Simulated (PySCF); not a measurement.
One formula, C8H10, several structures.

PySCF, PBE0/def2-SVPD, density fitting, gas phase; each molecule at its own PBE0-D3(BJ)/def2-SVP geometry, one conformer. Singlet excitations by full TDDFT with frozen cores, triplets by Tamm–Dancoff TDDFT and ionisation energies by ΔSCF, from the lowest of the holes tried. 

Torsions of the conformers computed, which needn't be the lowest (atom-mapped SMILES):
- `[CH2:1]=[CH:2]/[CH:3]=[CH:4]/[CH:5]=[CH:6]/[CH:7]=[CH2:8]`: C1–C2–C3–C4 180°, C3–C4–C5–C6 180°, C5–C6–C7–C8 180°
- `[CH3:1][CH2:2][c:3]1[cH:4][cH:5][cH:6][cH:7][cH:8]1`: C1–C2–C3–C4 -89°

Reference: `C=C/C=C/C=C/C=C`, with HOMO energy -5.92 eV, LUMO energy -1.85 eV, lowest singlet excitation 4.09 eV, lowest triplet excitation 2.02 eV, mean polarisability 143.3 au, dipole moment 0.00 D and vertical ionisation energy 7.45 eV.

Changes against it:

```tsv
molecule	Δ electronic energy (kcal/mol)	Δ HOMO energy (eV)	Δ LUMO energy (eV)	Δ lowest singlet excitation (eV)	Δ lowest triplet excitation (eV)	Δ mean polarisability (au)	Δ dipole moment (D)	Δ vertical ionisation energy (eV)
Cc1ccccc1C	-56.0	-0.86	+1.78	+1.24	+1.97	-49.8	+0.68	+1.10
Cc1cccc(C)c1	-56.0	-0.86	+1.69	+1.18	+1.95	-49.0	+0.37	+1.10
C[C@H]1CC12C=CC=C2	-14.2	-0.21	+1.23	+0.66	+0.93	-52.1	+1.30	+0.54
```

Rows whose labels were lost:

```
row  Δ electronic energy (kcal/mol)  Δ HOMO energy (eV)  Δ LUMO energy (eV)  Δ lowest singlet excitation (eV)  Δ lowest triplet excitation (eV)  Δ mean polarisability (au)  Δ dipole moment (D)  Δ vertical ionisation energy (eV)
  P                           -55.8               -0.74               +1.66                             +1.14                             +1.93                       -48.6                 0.00                              +0.97
  Q                           -53.3               -1.07               +1.64                             +1.30                             +2.02                       -50.3                +0.39                              +1.34
```

Task: Which row belongs to which of `Cc1ccc(C)cc1` and `CCc1ccccc1`?

Result: P = `Cc1ccc(C)cc1` and Q = `CCc1ccccc1`. P and Q are told apart most clearly by the vertical ionisation energy (+0.97 against +1.34 eV); P lies nearest to the labelled row of `Cc1cccc(C)c1`.

Task: Which row has the smallest HOMO–LUMO gap and which the largest, and does the HOMO or the LUMO shift more there?

Result: Smallest, counted from the reference: `C[C@H]1CC12C=CC=C2`, +1.44 eV (HOMO -0.21, LUMO +1.23), the larger shift being that of the LUMO. Largest: Q, +2.71 eV (HOMO -1.07, LUMO +1.64), the larger shift being that of the LUMO. The gap of the reference itself lies below all of them.

Time and hardware: 6 timed runs behind this (TDDFT PBE0/def2-SVPD; inputs of 18 atoms) needed 71 s to 2.3 min of wall time each (median 1.9 min), on one thread (processor not recorded).
